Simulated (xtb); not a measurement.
**GFN-FF run of C3H6FN (SMILES NC/C=C\F)**

We compute a geometry optimisation of C3H6FN. 

The calculation is run with xtb 6.7.1 later snapshot.

3 further runs of the same task are left out: 3 set aside as unsound or not needed.

## Step 1: The molecule

The species is C3H6FN (11 atoms), meant as a singlet with charge 0. As SMILES, `NC/C=C\F`. All atoms were displaced at random from a relaxed shape. The run starts from this shape.

Bond lengths: N1–C2 1.489 Å, C2–C3 1.440 Å, C3–C4 1.220 Å, C4–F5 1.324 Å, N1–H6 1.042 Å, N1–H7 1.062 Å, C2–H8 1.128 Å, C2–H9 1.158 Å, C3–H10 1.184 Å, C4–H11 1.115 Å. Some angles: N1–C2–C3 116.1°, C2–C3–C4 130.8°, C3–C4–F5 116.9°, N1–C2–H8 104.5°, N1–C2–H9 100.2°, C3–C2–H8 116.4°, C3–C2–H9 113.4°, C2–N1–H6 118.1°, C2–N1–H7 110.7°, C2–C3–H10 112.5°.

## Step 2: A structure relaxation at GFN-FF

start.xyz reads:

```xyz
11
C3H6FN
N     -0.54146000     1.42173000     0.92106000
C     -0.15175000     0.00198000     0.69908000
C      0.63593000    -0.26229000    -0.47695000
C      0.50432000    -1.10078000    -1.35348000
F     -0.41032000    -2.03778000    -1.15482000
H     -1.09777000     1.65146000     1.77208000
H     -1.13043000     1.77913000     0.11331000
H     -1.11629000    -0.57424000     0.79750000
H      0.41136000    -0.21341000     1.68812000
H      1.47631000     0.55282000    -0.65081000
H      1.19400000    -1.21947000    -2.22108000
```

The run is started by

```console
$ xtb start.xyz --gff --opt normal > start.out 2> xtb.err
```

What it wrote:

```text
* xtb version 6.7.1
[...]
   *** GEOMETRY OPTIMIZATION CONVERGED AFTER 13 ITERATIONS ***
[...]
         ::                     SUMMARY                     ::
         :::::::::::::::::::::::::::::::::::::::::::::::::::::
         :: total energy              -1.688450651798 Eh    ::
         :: gradient norm              0.000572720993 Eh/a0 ::
         ::.................................................::
         :: bond energy               -1.740687737549 Eh    ::
         :: angle energy               0.002457472541 Eh    ::
         :: torsion energy             0.001075148642 Eh    ::
         :: repulsion energy           0.097874124915 Eh    ::
         :: electrostat energy        -0.044386272383 Eh    ::
         :: dispersion energy         -0.003999787833 Eh    ::
         :: HB energy                 -0.000000093633 Eh    ::
         :: XB energy                  0.000000000000 Eh    ::
         :: bonded atm energy         -0.000783506498 Eh    ::
         :: external energy            0.000000000000 Eh    ::
         :: add. restraining           0.000000000000 Eh    ::
         :: total charge               0.000000000000 e     ::
[...]
molecular dipole:
                 x           y           z       tot (Debye)
 q only:        0.207       0.783       0.353       2.246
           -------------------------------------------------
          |                Geometry Summary                 |
[...]
          | TOTAL ENERGY               -1.688450651798 Eh   |
          | GRADIENT NORM               0.000572720993 Eh/α |
           -------------------------------------------------
########################################################################
[WARNING] Runtime exception occurred
-1- gfnff_setup: Could not read topology file.
########################################################################
[...]
```

Standard error:

```text
normal termination of xtb
```

It also wrote xtbopt.xyz:

```text
11
 energy: -1.688450651798 gnorm: 0.000572720993 xtb: 6.7.1
N           -0.56543365285241        1.43619281093369        0.92065841789162
C           -0.12827804737016        0.06028958718299        0.75344393307087
C            0.70489010379470       -0.12981005148435       -0.45497879368770
C            0.48328962422984       -1.11964181492453       -1.29963888095150
F           -0.50910264489470       -2.00618988995360       -1.12431955901031
H           -1.19216720691218        1.54383739182938        1.71049112887983
H           -1.05810490500734        1.75053074825001        0.09434199436860
H           -0.99921835726752       -0.60797707037219        0.69965091387450
H            0.43772173843832       -0.24717055128936        1.64223324719386
H            1.50410314182378        0.56899665343855       -0.63142266978384
H            1.09620020601768       -1.24990781361061       -2.17644973184594
```

Wall time 0.018 s (1 thread of Arm Neoverse V1, shared host).

The path in brief:

```csv
step,energy from the first frame kept (eV)
0,0.0000
1,-0.7055
2,-0.8553
3,-0.8827
4,-0.8999
5,-0.9074
6,-0.9111
7,-0.9122
8,-0.9126
9,-0.9127
10,-0.9129
11,-0.9130
12,-0.9130
```

After the run. Bond lengths: N1–C2 1.453 Å, C2–C3 1.480 Å, C3–C4 1.320 Å, C4–F5 1.342 Å, N1–H6 1.014 Å, N1–H7 1.012 Å, C2–H8 1.099 Å, C2–H9 1.098 Å, C3–H10 1.076 Å, C4–H11 1.078 Å. Some angles: N1–C2–C3 112.6°, C2–C3–C4 121.6°, C3–C4–F5 122.4°, N1–C2–H8 110.1°, N1–C2–H9 109.1°, C3–C2–H8 109.1°, C3–C2–H9 109.6°, C2–N1–H6 112.1°, C2–N1–H7 110.3°, C2–C3–H10 117.9°.

## Step 3: Summary of results

At GFN-FF:

```
                           quantity          value
     steric energy (arbitrary zero)    -1.68845 Eh
dipole moment (from atomic charges)         2.25 D
                  dispersion energy  -10.50 kJ/mol
```

In words: At the final geometry: Bond lengths: N1–C2 1.453 Å, C2–C3 1.480 Å, C3–C4 1.320 Å, C4–F5 1.342 Å, N1–H6 1.014 Å, N1–H7 1.012 Å, C2–H8 1.099 Å, C2–H9 1.098 Å, C3–H10 1.076 Å, C4–H11 1.078 Å. Some angles: N1–C2–C3 112.6°, C2–C3–C4 121.6°, C3–C4–F5 122.4°, N1–C2–H8 110.1°, N1–C2–H9 109.1°, C3–C2–H8 109.1°, C3–C2–H9 109.6°, C2–N1–H6 112.1°, C2–N1–H7 110.3°, C2–C3–H10 117.9°. The optimisation took 13 steps and changed the energy by -0.913 eV.
